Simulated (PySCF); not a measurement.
Someone meant to run MP2/def2-SV(P) run with PySCF on C₂H₆, triplet, at the geometry of the source list (a higher spin typed on purpose: for a closed-shell molecule this is an excited state).

Input for PySCF:
```python
from pyscf import gto, scf, mp

mol = gto.M(
    atom='''
C    -0.75270000    0.10480000   -0.01340000
C     0.75270000   -0.10480000    0.01340000
H    -0.99280000    1.13000000   -0.28650000
H    -1.18600000   -0.09780000    0.96360000
H     0.99280000   -1.13000000    0.28650000
H     1.21990000    0.55900000    0.73750000
H     1.18600000    0.09780000   -0.96360000
''',
    basis='def2-sv(p)',
    charge=0,
    spin=2,
    verbose=4,
)

mf = scf.UHF(mol)
mf.kernel()

pt = mp.MP2(mf)
pt.kernel()
print('E(MP2) = %.10f' % pt.e_tot)
```

Output, abridged:

```
Traceback (most recent call last):
  File "input.py", line 3, in <module>
  File "site-packages/pyscf/gto/mole.py", line 119, in M
  File "site-packages/pyscf/gto/mole.py", line 2604, in build
  File "site-packages/pyscf/gto/mole.py", line 2392, in nelec
RuntimeError: Electron number 17 and spin 2 are not consistent
Note mol.spin = 2S = Nalpha - Nbeta, not 2S+1
```

Problem. Diagnose this run.

Solution. The line of atom 3 (H) was lost. The program stops before any SCF cycle: `RuntimeError: Electron number 17 and spin 2 are not consistent`. Mend: put the missing hydrogen line back.
```diff
     atom='''
-C    -0.75270000    0.10480000   -0.01340000
-C     0.75270000   -0.10480000    0.01340000
-H    -0.99280000    1.13000000   -0.28650000
-H    -1.18600000   -0.09780000    0.96360000
-H     0.99280000   -1.13000000    0.28650000
-H     1.21990000    0.55900000    0.73750000
-H     1.18600000    0.09780000   -0.96360000
+C    -0.752700    0.104800   -0.013400
+C     0.752700   -0.104800    0.013400
+H    -1.219900   -0.559000   -0.737500
+H    -0.992800    1.130000   -0.286500
+H    -1.186000   -0.097800    0.963600
+H     0.992800   -1.130000    0.286500
+H     1.219900    0.559000    0.737500
+H     1.186000    0.097800   -0.963600
 ''',
```
The mended run converges to -79.03277 Eh.
